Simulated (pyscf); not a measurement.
•O–CH=O + H₂O → O=CH–OH + OH• (hydrogen abstraction; doublet surface; H–O broken, H–O formed). Structures and frequencies: ωB97X-D3(BJ)/def2-SVP in PySCF. Correlated levels are frozen-core, on RHF or UHF. ΔMP2 is the change of the MP2 total energy from the triple- to the quadruple-zeta basis. Energies in kcal/mol from the separated reactants.

| level | barrier | reaction energy |
|---|---|---|
| r²SCAN/def2-TZVP | -3.9 | +8.3 |
| B3LYP-D3(BJ)/def2-TZVP | -1.3 | +5.7 |
| PBE0-D3(BJ)/def2-TZVP | -1.7 | +4.8 |
| ωB97M-D3(BJ)/def2-TZVP | 1.9 | +2.8 |
| MP2/def2-QZVPP | 8.3 | -0.9 |
| CCSD/def2-TZVPP | 9.2 | +0.8 |
| CCSD(T)/def2-TZVPP + ΔMP2(QZVPP) | 5.3 | +2.5 |

On the reactant side the descent ends in a complex, 6.1 kcal/mol under the separated species and 8.0 kcal/mol under the saddle at ωB97X-D3(BJ)/def2-TZVP. On the product side the descent ends in a complex, 9.2 kcal/mol under the separated species and 8.2 kcal/mol under the saddle at ωB97X-D3(BJ)/def2-TZVP. At r²SCAN, B3LYP-D3(BJ), PBE0-D3(BJ) the saddle lies under the separated reactants, which points to a path from their complex (located at ωB97X-D3(BJ) alone). At r²SCAN, B3LYP-D3(BJ), PBE0-D3(BJ), ωB97M-D3(BJ) the saddle lies under the separated products, which points to a path from their complex (located at ωB97X-D3(BJ) alone), and parting the products costs more than the saddle. At ωB97X-D3(BJ) the barrier from the zero used here is 1.9 kcal/mol. •O–CH=O lies 15.1 kcal/mol over its isomer O=C•–OH (electronic energy, ωB97M-D3(BJ)). One saddle was located; it need not be the lowest between these sides. The angle at the transferred H is 154°. The CCSD(T) − MP2 part came from the unnamed code, without density fitting, on the same reference. The free •O–CH=O radical relaxed to a structure with two unequal C–O bonds. It has close-lying electronic states, and such symmetry breaking depends on the method, so every barrier and reaction energy here carries that uncertainty in its zero. An open-shell T1 diagnostic exceeds 0.045. Left out: the spin-orbit lowering of OH.
